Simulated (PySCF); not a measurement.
Gas-phase reaction: 2 CF3 + 2 C3H6 (cyclic) → 2 C2HF3 + C4H10 (n-butane)

Method: PySCF energies (xtb for GFN2) plus ideal-gas RRHO corrections (1 bar). S°(298 K) at PBE0/def2-TZVP differs from the NASA 1993 table for C4H10 (n-butane) (-9 J/mol/K); whether the harmonic model or the table's entry is off was not settled. † marks an energy on the PBE0/def2-TZVP geometry and frequencies; other levels use their own. MP2 freezes the core. Open shells (unrestricted): CF3 (multiplicity 2); the rest are closed-shell singlets. GFN2 has no spin-polarisation term. MP2 isn't extrapolated to the basis-set limit; its ΔH°(298 K) is -246.4 kJ in def2-SVP and -268.9 kJ in def2-TZVPP. The harmonic model lacks anharmonicity and excited electronic states, which grow with temperature; levels with a mode under 35 cm⁻¹ are left out. Internal rotation in C4H10 (n-butane) is treated as a harmonic vibration of one conformer, which makes the entropy rough.

| level | ΔE electronic, kJ | ΔH°(298 K), kJ | ΔS°(298 K), J/K | ΔG°(1200 K), kJ |
|---|---|---|---|---|
| BLYP/def2-TZVP† | -304 | -294 | -119 | -162 |
| GFN2-xTB | -408 | -399 | -115 | -272 |
| HF/def2-TZVP† | -176 | -166 | -119 | -34 |
| M06-2X/def2-TZVP† | -274 | -264 | -119 | -132 |
| MP2/def2-SVP† | -256 | -246 | -119 | -114 |
| MP2/def2-TZVPP† | -279 | -269 | -119 | -137 |
| PBE/def2-TZVP† | -283 | -274 | -119 | -141 |
| PBE0/def2-TZVP | -263 | -253 | -119 | -121 |
| LDA/def2-TZVP† | -329 | -319 | -119 | -187 |
| ωB97M-V/def2-TZVP† | -302 | -293 | -119 | -160 |
ΔH° is lowest at GFN2-xTB and highest at HF/def2-TZVP†. No reference value is set beside these.
